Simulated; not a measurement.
Species: sum formula H3SiSO3, net charge 0, doublet state. It need not be the lowest isomer of its formula. 
Coordinates optimised at B3LYP-D3(BJ)/def2-TZVP:
```
Si
O 1 1.6316
H 2 0.9620 1 116.96
O 1 1.6336 2 106.04 3 -16.67
H 4 0.9604 1 118.61 2 177.04
O 1 1.6398 2 115.28 3 101.58
H 6 0.9613 1 117.80 2 62.83
S 1 2.1264 2 107.01 3 -141.38
```
Charge 0, spin multiplicity 2.


Quantity: enthalpy of formation at 298 K (from the atomisation energy, B3LYP-D3(BJ)/def2-TZVP harmonic zero-point and thermal terms from the program, and the atoms' enthalpies of formation in the G2/97 table, which holds older values for B and Si; no spin-orbit terms, and no core term in the frozen-core levels), in kJ/mol. Cores are frozen in the correlated levels unless marked. UHF or UKS for open shells. No spin-orbit coupling. No relativistic terms. The coupled-cluster limit lacks core correlation, which all-electron functionals hold. Basis-set limits of correlation are two-point, X^-3; Hartree-Fock from the larger set.

```json
[
 {"level": "HF/6-31G*", "program": "unnamed code", "enthalpy of formation at 298 K (kJ/mol)": "214.6"},
 {"level": "PBE0/6-31G*", "program": "unnamed code", "enthalpy of formation at 298 K (kJ/mol)": "-716.0"},
 {"level": "PBE0/def2-TZVPD", "program": "unnamed code", "enthalpy of formation at 298 K (kJ/mol)": "-829.7"},
 {"level": "r2SCANh/def2-TZVPD", "program": "unnamed code", "enthalpy of formation at 298 K (kJ/mol)": "-859.8"},
 {"level": "CAM-B3LYP-D4/def2-TZVPD", "program": "unnamed code + dftd4", "enthalpy of formation at 298 K (kJ/mol)": "-886.6"},
 {"level": "LC-wPBE-D4/def2-TZVPD", "program": "unnamed code + dftd4", "enthalpy of formation at 298 K (kJ/mol)": "-880.4"},
 {"level": "B2GP-PLYP-D3(BJ)/def2-TZVPD", "program": "unnamed code + dftd3", "enthalpy of formation at 298 K (kJ/mol)": "-844.4"}
]
```

Q: What does CCSD(T)/CBS(cc-pV(T+d)Z,cc-pV(Q+d)Z) give?

A: -915.0 kJ/mol, so B2GP-PLYP-D3(BJ)/def2-TZVPD differs from it by 70.6 kJ/mol.
